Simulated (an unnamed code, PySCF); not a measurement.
Species: BH3 (charge 0, singlet). SMILES: B
Geometry: optimised at B3LYP-D3(BJ)/def2-TZVP (unnamed code).

Quantity: vertical ionisation energy (to the doublet state of charge +1; each state is the SCF solution reached for its spin; the molecule has degenerate orbitals, so one determinant may break the symmetry; for the doublet the Hartree-Fock reference is unstable and T1 is 0.016), in eV. Cores are frozen in the correlated levels unless marked. UHF or UKS for open shells. No spin-orbit coupling. No relativistic terms. 

```csv
level,program,vertical ionisation energy (eV)
RI-HF/def2-TZVPPD,unnamed code,12.42
SVWN5/def2-TZVPD,unnamed code,12.95
PBE0/def2-TZVPD,unnamed code,13.05
BHLYP/def2-TZVPD,unnamed code,13.13
M06-2X/def2-TZVPD,PySCF,13.16
wB97M-V/def2-TZVPD,unnamed code,13.21
RI-MP2/aug-cc-pVQZ,unnamed code,13.30
RI-MP2/def2-QZVPPD,unnamed code,13.29
CCSD/aug-cc-pVDZ,unnamed code,13.16
CCSD/aug-cc-pVTZ,unnamed code,13.27
CCSD(T)/aug-cc-pVDZ,unnamed code,13.17
CCSD(T)/aug-cc-pVTZ,unnamed code,13.29
CCSD(T)/def2-TZVPPD,unnamed code,13.28
CCSD(T)/aug-cc-pVQZ,unnamed code,13.31
```

For comparison, minus the highest occupied orbital energy (PySCF): 11.25 eV at M06-2X/def2-TZVPD, 8.59 eV at BP86/def2-TZVPD, 9.28 eV at TPSSh/def2-TZVPD.
